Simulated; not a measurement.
# Basis-set limit of CHAlFNO, singlet

```xyz
6

O     1.0358   -2.6371   -0.7763
C     0.6228   -1.5959   -0.4518
N     0.1961   -0.5248   -0.1105
Al   -0.4238    1.0655    0.3427
F    -0.4812    2.2261   -0.8408
H    -0.9077    1.4023    1.7905
```

Connectivity, by distances: O–C–N–AlH–F.

RHF determinant, valence electrons correlated. Energies in eV.

```
       set  X  functions  Hartree–Fock  MP2 correlation  CCSD(T) correlation                                                                                                            time
def2-TZVPP  3        180   -13861.1840         -24.1066             -25.1531           2.3 s on 1 × NVIDIA H100 80GB HBM3 with 1 thread of AMD EPYC 7R13 Processor (Zen 3), on a shared host
def2-QZVPP  4        328   -13861.7144         -26.0634             -27.0055  7 s on 1 × NVIDIA H100 80GB HBM3 with 1 thread of AMD EPYC 7R13 Processor (Zen 3), with other jobs on the host
```

Hartree–Fock is taken to follow E(X) = E∞ + A·exp(−7.88·√X), correlation E(X) = E∞ + B·X^−2.97.

Work out the CCSD(T) energy at the limit, and how far the shortcut misses it that extrapolates MP2 and adds CCSD(T) minus MP2 from the smaller set.

Hartree–Fock: E∞ = E4 + 0.1377·(E4 − E3) = -13861.7874. Correlation: E∞ = E4 + 0.7407·(E4 − E3) = -28.3777 for CCSD(T) and -27.5129 for MP2. The limit is -13890.1651 eV, 1.445 eV below def2-QZVPP. The shortcut gives a correlation energy of -27.5129 + (-1.0465) = -28.5593, 182 meV lower than the direct value.

Past Ne part of the Hartree–Fock step between the two sets comes from the cores, which don't follow the formula, so the 73 meV that it adds to the total can overshoot; that part largely cancels in differences.
